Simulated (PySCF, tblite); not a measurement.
# PH₃O₃: tautomers, NMR shifts, part 3 of 3

tblite 0.8.0 and PySCF 2.14.0. Atoms count from 0.

## (20) Single point (PH₃O₃): PBE-D3(BJ)/pcseg-2

Geometry: PBE0-D3(BJ)/def2-SVP.

The job: settings as JSON, then the geometry in Å.

```
{"job": {"kind": "sp", "xc": "PBE", "basis": "pcseg-2", "d3": "d3bj", "grid": 4, "scf": {"conv": 1e-06}}, "charge": 0, "multiplicity": 1}
O     -0.973672    -0.727277    -0.700301
P     -0.161247    -0.063464     0.564514
O     -0.018610     1.460836    -0.032470
O      1.340276    -0.602470     0.170046
H     -1.921262    -0.734014    -0.521855
H      0.190540     2.078508     0.677731
H      1.548405    -1.399180     0.671798
```

Log:

```text
final grid: 160984 points
cycle   1  E = -568.3480636213  dE =  7.510e-01  |g| = 1.299e+00  |ddm| = 2.278e+00
cycle   2  E = -566.9316699217  dE =  1.416e+00  |g| = 2.948e+00  |ddm| = 2.794e+00
cycle   3  E = -568.6358050371  dE = -1.704e+00  |g| = 1.513e-01  |ddm| = 2.281e+00
cycle   4  E = -568.6411347582  dE = -5.330e-03  |g| = 6.383e-02  |ddm| = 2.440e-01
cycle   5  E = -568.6421347838  dE = -1.000e-03  |g| = 1.937e-02  |ddm| = 8.528e-02
cycle   6  E = -568.6422102421  dE = -7.546e-05  |g| = 4.998e-03  |ddm| = 1.916e-02
cycle   7  E = -568.6422128952  dE = -2.653e-06  |g| = 3.217e-03  |ddm| = 4.804e-03
cycle   8  E = -568.6422147867  dE = -1.892e-06  |g| = 3.678e-04  |ddm| = 2.189e-03
cycle   9  E = -568.6422148120  dE = -2.530e-08  |g| = 2.829e-05  |ddm| = 2.960e-04
converged SCF energy = -568.6422148120
```

Wall time 20 s (1 thread of Arm Neoverse N1, shared host); peak memory 0.49 GiB.

## (21) Single point (PH3O3): PBE-D3(BJ)/pcseg-2 in dimethylsulfoxide

Geometry: PBE0-D3(BJ)/def2-SVP.

Settings changed since step 20:

```diff
@@ -1,2 +1,2 @@
-{"job": {"kind": "sp", "xc": "PBE", "basis": "pcseg-2", "d3": "d3bj", "grid": 4, "scf": {"conv": 1e-06}}, "charge": 0, "multiplicity": 1}
+{"job": {"kind": "sp", "xc": "PBE", "basis": "pcseg-2", "d3": "d3bj", "grid": 4, "solvent": "dimethylsulfoxide", "scf": {"conv": 1e-06}}, "charge": 0, "multiplicity": 1}
 O     -0.973672    -0.727277    -0.700301
```

Log:

```text
final grid: 160984 points
cycle   1  E = -568.3878590997  dE =  7.115e-01  |g| = 1.266e+00  |ddm| = 2.276e+00
cycle   2  E = -567.3533410232  dE =  1.035e+00  |g| = 2.608e+00  |ddm| = 2.339e+00
cycle   3  E = -568.6571106267  dE = -1.304e+00  |g| = 1.242e-01  |ddm| = 1.788e+00
cycle   4  E = -568.6603964679  dE = -3.286e-03  |g| = 4.275e-02  |ddm| = 1.648e-01
cycle   5  E = -568.6608459953  dE = -4.495e-04  |g| = 1.129e-02  |ddm| = 6.157e-02
cycle   6  E = -568.6608710761  dE = -2.508e-05  |g| = 1.678e-03  |ddm| = 9.674e-03
cycle   7  E = -568.6608713332  dE = -2.571e-07  |g| = 1.130e-03  |ddm| = 1.406e-03
cycle   8  E = -568.6608715496  dE = -2.165e-07  |g| = 2.663e-04  |ddm| = 7.838e-04
converged SCF energy = -568.6608715496
```

It took 14 s on 1 thread of Arm Neoverse N1, shared host; peak memory 0.59 GiB.

## (22) Single point (PH3O3, O=[PH](O)O): PBE-D3(BJ)/pcseg-2

Geometry: PBE0-D3(BJ)/def2-SVP.

The job: settings as JSON, then the geometry in Å.

```
{"job": {"kind": "sp", "xc": "PBE", "basis": "pcseg-2", "d3": "d3bj", "grid": 4, "scf": {"conv": 1e-06}}, "charge": 0, "multiplicity": 1}
O      0.459621    -0.681221    -1.494225
P     -0.138557    -0.332172    -0.195243
O     -0.973627     1.046820    -0.222519
O      0.893633    -0.142568     1.040633
H     -1.031122    -1.259497     0.383697
H     -1.121530     1.417469     0.656760
H      1.791489     0.004940     0.711658
```

Log:

```text
final grid: 160984 points
cycle   1  E = -568.3338144770  dE =  9.008e-01  |g| = 1.352e+00  |ddm| = 2.312e+00
cycle   2  E = -566.4316734063  dE =  1.902e+00  |g| = 3.185e+00  |ddm| = 3.806e+00
cycle   3  E = -568.5612245538  dE = -2.130e+00  |g| = 6.939e-01  |ddm| = 3.452e+00
cycle   4  E = -568.6491428122  dE = -8.792e-02  |g| = 2.145e-01  |ddm| = 5.393e-01
cycle   5  E = -568.6565465590  dE = -7.404e-03  |g| = 4.306e-02  |ddm| = 1.539e-01
cycle   6  E = -568.6569760266  dE = -4.295e-04  |g| = 1.645e-02  |ddm| = 5.194e-02
cycle   7  E = -568.6570200930  dE = -4.407e-05  |g| = 8.411e-03  |ddm| = 1.291e-02
cycle   8  E = -568.6570327947  dE = -1.270e-05  |g| = 1.641e-03  |ddm| = 5.488e-03
cycle   9  E = -568.6570332588  dE = -4.641e-07  |g| = 4.565e-04  |ddm| = 1.473e-03
converged SCF energy = -568.6570332588
```

Wall time 20 s (1 thread of Arm Neoverse N1, shared host); peak memory 0.49 GiB.

## (23) Single point (PH3O3, O=[PH](O)O): PBE-D3(BJ)/pcseg-2 in dimethylsulfoxide

Geometry: PBE0-D3(BJ)/def2-SVP.

Settings changed since step 22:

```diff
@@ -1,2 +1,2 @@
-{"job": {"kind": "sp", "xc": "PBE", "basis": "pcseg-2", "d3": "d3bj", "grid": 4, "scf": {"conv": 1e-06}}, "charge": 0, "multiplicity": 1}
+{"job": {"kind": "sp", "xc": "PBE", "basis": "pcseg-2", "d3": "d3bj", "grid": 4, "solvent": "dimethylsulfoxide", "scf": {"conv": 1e-06}}, "charge": 0, "multiplicity": 1}
 O      0.459621    -0.681221    -1.494225
```

Log:

```text
final grid: 160984 points
cycle   1  E = -568.3729357268  dE =  8.620e-01  |g| = 1.330e+00  |ddm| = 2.310e+00
cycle   2  E = -567.0715434721  dE =  1.301e+00  |g| = 2.811e+00  |ddm| = 2.773e+00
cycle   3  E = -568.6391860149  dE = -1.568e+00  |g| = 4.432e-01  |ddm| = 2.327e+00
cycle   4  E = -568.6706617630  dE = -3.148e-02  |g| = 1.888e-01  |ddm| = 3.389e-01
cycle   5  E = -568.6766630129  dE = -6.001e-03  |g| = 2.504e-02  |ddm| = 1.088e-01
cycle   6  E = -568.6767979000  dE = -1.349e-04  |g| = 8.962e-03  |ddm| = 2.578e-02
cycle   7  E = -568.6768129666  dE = -1.507e-05  |g| = 3.056e-03  |ddm| = 7.454e-03
cycle   8  E = -568.6768143007  dE = -1.334e-06  |g| = 1.440e-03  |ddm| = 2.096e-03
cycle   9  E = -568.6768146685  dE = -3.678e-07  |g| = 1.309e-04  |ddm| = 8.624e-04
converged SCF energy = -568.6768146685
```

It took 16 s on 1 thread of Arm Neoverse N1, shared host; peak memory 0.58 GiB.

## (24) Tautomers: PBE-D3(BJ)/pcseg-2

This step combines the energies above: geometries from PBE0-D3(BJ)/def2-SVP, zero-point and thermal terms from PBE0-D3(BJ)/def2-SVP.

The job: settings as JSON, then the geometry in Å.

```
{"job": {"kind": "ta", "tautomers": ["O=[PH](O)O"], "geom": {"xc": "PBE0", "basis": "def2-SVP", "d3": "d3bj", "grid": 1}, "hess": 1, "level": {"xc": "PBE", "basis": "pcseg-2", "d3": "d3bj", "grid": 4, "scf": {"conv": 1e-06}, "solvents": ["dimethylsulfoxide"]}}, "charge": 0, "multiplicity": 1}
O     -0.973672    -0.727277    -0.700301
P     -0.161247    -0.063464     0.564514
O     -0.018610     1.460836    -0.032470
O      1.340276    -0.602470     0.170046
H     -1.921262    -0.734014    -0.521855
H      0.190540     2.078508     0.677731
H      1.548405    -1.399180     0.671798
```

Output (the driver's rows laid out field by field):

```text
tautomers, PBE-D3(BJ)/pcseg-2 // PBE0-D3(BJ)/def2-SVP

row 1
  formula                 H3O3P
  charge                  0
  multiplicity            1
  smiles                  OP(O)O
  kept                    yes
  pieces                  1
  point_group             C3
  electronic              0.0
  enthalpy                0.0
  free_energy             0.0
  solution                dimethylsulfoxide 0.0
  share_gas               9.21e-08
  share_solution          dimethylsulfoxide 2.791e-08

row 2
  formula                 H3O3P
  charge                  0
  multiplicity            1
  smiles                  O=[PH](O)O
  kept                    yes
  pieces                  1
  point_group             C1
  electronic              -38.91
  enthalpy                -40.87
  free_energy             -40.16
  solution                dimethylsulfoxide -43.12
  share_gas               1.0
  share_solution          dimethylsulfoxide 1.0
```

Run time: 71 s. Hardware: 1 thread of Arm Neoverse N1, shared host; peak memory 0.58 GiB.

Energies above the first form (kJ/mol, gas phase, 298 K for the thermal columns):

| no. | tautomer | electronic | enthalpy | free energy |
| --- | --- | --- | --- | --- |
| form 0 | OP(O)O | 0.0 | 0.0 | 0.0 |
| form 1 | O=[PH](O)O | -38.9 | -40.9 | -40.2 |

Free energies in a continuum (kJ/mol, same sign): dimethylsulfoxide: form 0 0.0, form 1 -43.1.

Shares at 298 K in the gas phase: 0: 0 %, 1: 100 %.

## (25) Single point (PH₃O₃): PBE0-D3(BJ)/def2-TZVP

Geometry: PBE0-D3(BJ)/def2-SVP.

The job: settings as JSON, then the geometry in Å.

```
{"job": {"kind": "sp", "xc": "PBE0", "basis": "def2-TZVP", "d3": "d3bj", "grid": 2}, "charge": 0, "multiplicity": 1}
O     -0.973672    -0.727277    -0.700301
P     -0.161247    -0.063464     0.564514
O     -0.018610     1.460836    -0.032470
O      1.340276    -0.602470     0.170046
H     -1.921262    -0.734014    -0.521855
H      0.190540     2.078508     0.677731
H      1.548405    -1.399180     0.671798
```

Log:

```text
coarse grid: 6744 points
cycle   1  E = -568.4461067856  dE =  6.652e-01  |g| = 1.096e+00  |ddm| = 2.172e+00
cycle   2  E = -568.0753659512  dE =  3.707e-01  |g| = 1.792e+00  |ddm| = 1.526e+00
cycle   3  E = -568.6531795851  dE = -5.778e-01  |g| = 6.877e-02  |ddm| = 1.017e+00
cycle   4  E = -568.6542392355  dE = -1.060e-03  |g| = 2.267e-02  |ddm| = 9.741e-02
cycle   5  E = -568.6543558517  dE = -1.166e-04  |g| = 5.809e-03  |ddm| = 2.842e-02
cycle   6  E = -568.6543618914  dE = -6.040e-06  |g| = 7.303e-04  |ddm| = 4.130e-03
final grid: 61672 points
cycle   7  E = -568.6527811027  dE = -3.575e-05  |g| = 5.913e-03  |ddm| = 1.442e-02
cycle   8  E = -568.6527751959  dE =  5.907e-06  |g| = 8.053e-03  |ddm| = 6.594e-03
cycle   9  E = -568.6527858470  dE = -1.065e-05  |g| = 8.432e-04  |ddm| = 4.267e-03
cycle  10  E = -568.6527859601  dE = -1.131e-07  |g| = 1.619e-04  |ddm| = 6.300e-04
cycle  11  E = -568.6527859636  dE = -3.546e-09  |g| = 8.755e-05  |ddm| = 1.504e-04
converged SCF energy = -568.6527859636
```

Wall time 4.1 s (1 thread of Arm Neoverse N1, shared host); peak memory 0.55 GiB.

## (26) Single point (PH₃O₃): PBE0-D3(BJ)/def2-TZVP in water

Geometry: PBE0-D3(BJ)/def2-SVP.

Settings changed since step 25:

```diff
@@ -1,2 +1,2 @@
-{"job": {"kind": "sp", "xc": "PBE0", "basis": "def2-TZVP", "d3": "d3bj", "grid": 2}, "charge": 0, "multiplicity": 1}
+{"job": {"kind": "sp", "xc": "PBE0", "basis": "def2-TZVP", "d3": "d3bj", "grid": 2, "solvent": "water"}, "charge": 0, "multiplicity": 1}
 O     -0.973672    -0.727277    -0.700301
```

Log:

```text
final grid: 61672 points
cycle   1  E = -568.6723179154  dE = -1.957e-03  |g| = 4.780e-02  |ddm| = 1.549e-01
cycle   2  E = -568.6720581681  dE =  2.597e-04  |g| = 6.435e-02  |ddm| = 6.174e-02
cycle   3  E = -568.6727487793  dE = -6.906e-04  |g| = 6.054e-03  |ddm| = 3.300e-02
cycle   4  E = -568.6727548474  dE = -6.068e-06  |g| = 9.852e-04  |ddm| = 3.968e-03
cycle   5  E = -568.6727550440  dE = -1.966e-07  |g| = 3.795e-04  |ddm| = 1.545e-03
cycle   6  E = -568.6727550755  dE = -3.148e-08  |g| = 3.492e-05  |ddm| = 4.580e-04
cycle   7  E = -568.6727550756  dE = -1.188e-10  |g| = 2.724e-05  |ddm| = 5.493e-05
converged SCF energy = -568.6727550756
```

Run time: 4.1 s. Hardware: 1 thread of Arm Neoverse N1, shared host; peak memory 0.57 GiB.

## (27) Single point (PH3O3, O=[PH](O)O): PBE0-D3(BJ)/def2-TZVP

Geometry: PBE0-D3(BJ)/def2-SVP.

The job: settings as JSON, then the geometry in Å.

```
{"job": {"kind": "sp", "xc": "PBE0", "basis": "def2-TZVP", "d3": "d3bj", "grid": 2}, "charge": 0, "multiplicity": 1}
O      0.459621    -0.681221    -1.494225
P     -0.138557    -0.332172    -0.195243
O     -0.973627     1.046820    -0.222519
O      0.893633    -0.142568     1.040633
H     -1.031122    -1.259497     0.383697
H     -1.121530     1.417469     0.656760
H      1.791489     0.004940     0.711658
```

Log:

```text
coarse grid: 6744 points
cycle   1  E = -568.4340254702  dE =  8.260e-01  |g| = 1.161e+00  |ddm| = 2.219e+00
cycle   2  E = -567.8748360584  dE =  5.592e-01  |g| = 2.055e+00  |ddm| = 1.897e+00
cycle   3  E = -568.6531791262  dE = -7.783e-01  |g| = 3.280e-01  |ddm| = 1.439e+00
cycle   4  E = -568.6717007209  dE = -1.852e-02  |g| = 9.078e-02  |ddm| = 2.092e-01
cycle   5  E = -568.6730215824  dE = -1.321e-03  |g| = 1.318e-02  |ddm| = 5.027e-02
cycle   6  E = -568.6730594870  dE = -3.790e-05  |g| = 3.534e-03  |ddm| = 1.189e-02
cycle   7  E = -568.6730618189  dE = -2.332e-06  |g| = 7.131e-04  |ddm| = 2.946e-03
final grid: 61672 points
cycle   8  E = -568.6729531618  dE = -2.547e-05  |g| = 6.717e-03  |ddm| = 1.361e-02
cycle   9  E = -568.6729410050  dE =  1.216e-05  |g| = 1.053e-02  |ddm| = 8.707e-03
cycle  10  E = -568.6729596474  dE = -1.864e-05  |g| = 1.473e-03  |ddm| = 5.982e-03
cycle  11  E = -568.6729599889  dE = -3.416e-07  |g| = 4.518e-04  |ddm| = 9.592e-04
cycle  12  E = -568.6729600212  dE = -3.227e-08  |g| = 7.740e-05  |ddm| = 2.276e-04
cycle  13  E = -568.6729600222  dE = -1.059e-09  |g| = 2.070e-05  |ddm| = 6.665e-05
converged SCF energy = -568.6729600222
```

It took 4.8 s on 1 thread of Arm Neoverse N1, shared host; peak memory 0.56 GiB.

## (28) Single point (PH₃O₃, O=[PH](O)O): PBE0-D3(BJ)/def2-TZVP in water

Geometry: PBE0-D3(BJ)/def2-SVP.

Settings changed since step 27:

```diff
@@ -1,2 +1,2 @@
-{"job": {"kind": "sp", "xc": "PBE0", "basis": "def2-TZVP", "d3": "d3bj", "grid": 2}, "charge": 0, "multiplicity": 1}
+{"job": {"kind": "sp", "xc": "PBE0", "basis": "def2-TZVP", "d3": "d3bj", "grid": 2, "solvent": "water"}, "charge": 0, "multiplicity": 1}
 O      0.459621    -0.681221    -1.494225
```

Log:

```text
final grid: 61672 points
cycle   1  E = -568.6929945894  dE = -2.003e-03  |g| = 6.575e-02  |ddm| = 1.787e-01
cycle   2  E = -568.6914270261  dE =  1.568e-03  |g| = 1.171e-01  |ddm| = 9.779e-02
cycle   3  E = -568.6938038960  dE = -2.377e-03  |g| = 6.107e-03  |ddm| = 6.050e-02
cycle   4  E = -568.6938084138  dE = -4.518e-06  |g| = 3.415e-03  |ddm| = 4.629e-03
cycle   5  E = -568.6938103058  dE = -1.892e-06  |g| = 7.002e-04  |ddm| = 2.010e-03
cycle   6  E = -568.6938103964  dE = -9.059e-08  |g| = 1.594e-04  |ddm| = 6.951e-04
cycle   7  E = -568.6938104001  dE = -3.738e-09  |g| = 7.014e-05  |ddm| = 1.146e-04
converged SCF energy = -568.6938104001
```

Run time: 4.3 s. Hardware: 1 thread of Arm Neoverse N1, shared host; peak memory 0.59 GiB.

## (29) Tautomers: PBE0-D3(BJ)/def2-TZVP

This step combines the energies above: geometries from PBE0-D3(BJ)/def2-SVP, zero-point and thermal terms from PBE0-D3(BJ)/def2-SVP.

The job: settings as JSON, then the geometry in Å.

```
{"job": {"kind": "ta", "tautomers": ["O=[PH](O)O"], "geom": {"xc": "PBE0", "basis": "def2-SVP", "d3": "d3bj", "grid": 1}, "hess": 1, "level": {"xc": "PBE0", "basis": "def2-TZVP", "d3": "d3bj", "solvents": ["water"]}}, "charge": 0, "multiplicity": 1}
O     -0.973672    -0.727277    -0.700301
P     -0.161247    -0.063464     0.564514
O     -0.018610     1.460836    -0.032470
O      1.340276    -0.602470     0.170046
H     -1.921262    -0.734014    -0.521855
H      0.190540     2.078508     0.677731
H      1.548405    -1.399180     0.671798
```

Output (the driver's rows laid out field by field):

```text
tautomers, PBE0-D3(BJ)/def2-TZVP // PBE0-D3(BJ)/def2-SVP

row 1
  formula                 H3O3P
  charge                  0
  multiplicity            1
  smiles                  OP(O)O
  kept                    yes
  pieces                  1
  point_group             C3
  electronic              0.0
  enthalpy                0.0
  free_energy             0.0
  solution                water 0.0
  share_gas               3.157e-10
  share_solution          water 1.243e-10

row 2
  formula                 H3O3P
  charge                  0
  multiplicity            1
  smiles                  O=[PH](O)O
  kept                    yes
  pieces                  1
  point_group             C1
  electronic              -52.97
  enthalpy                -54.93
  free_energy             -54.23
  solution                water -56.54
  share_gas               1.0
  share_solution          water 1.0
```

Wall time 18 s (1 thread of Arm Neoverse N1, shared host); peak memory 0.58 GiB.

Energies above the first form (kJ/mol, gas phase, 298 K for the thermal columns):

| no. | tautomer | electronic | enthalpy | free energy |
| --- | --- | --- | --- | --- |
| form 0 | OP(O)O | 0.0 | 0.0 | 0.0 |
| form 1 | O=[PH](O)O | -53.0 | -54.9 | -54.2 |

Free energies in a continuum (kJ/mol, same sign): water: form 0 0.0, form 1 -56.5.

Shares at 298 K in the gas phase: 0: 0 %, 1: 100 %.

## (30) Outcome

The summary covers parts 1 to 3.

```
                                                quantity                 value
               strongest single infrared mode (GFN2-xTB)  924 cm⁻¹, 322 km/mol
                            zero-point energy (GFN2-xTB)         25.7 kcal/mol
                                             point group                    C3
                    rotational constants (main isotopes)  7.39, 7.37, 4.50 GHz
ΔH above the first form, form 0 (wB97X-D3(BJ)/def2-TZVP)            0.0 kJ/mol
ΔH above the first form, form 1 (wB97X-D3(BJ)/def2-TZVP)          -59.0 kJ/mol
    ΔH above the first form, form 0 (PBE-D3(BJ)/pcseg-2)            0.0 kJ/mol
    ΔH above the first form, form 1 (PBE-D3(BJ)/pcseg-2)          -40.9 kJ/mol
 ΔH above the first form, form 0 (PBE0-D3(BJ)/def2-TZVP)            0.0 kJ/mol
 ΔH above the first form, form 1 (PBE0-D3(BJ)/def2-TZVP)          -54.9 kJ/mol
```

No mode is imaginary among the 15: a minimum at this level. GFN2-xTB is a fitted tight-binding method: band positions and strengths are rough. Its intensities can rank the bands wrongly. Over 4 steps the energy fell by 0.059 eV; of the close pairs, P1–O3 changed most, 1.632 to 1.643 Å (PBE0/def2-SVP). At wB97X-D3(BJ)/def2-TZVP the ΔH above the first form runs from -59.0 kJ/mol (form 1) to 0.0 kJ/mol (form 0). At PBE-D3(BJ)/pcseg-2 the ΔH above the first form runs from -40.9 kJ/mol (form 1) to 0.0 kJ/mol (form 0). At PBE0-D3(BJ)/def2-TZVP the ΔH above the first form runs from -54.9 kJ/mol (form 1) to 0.0 kJ/mol (form 0).
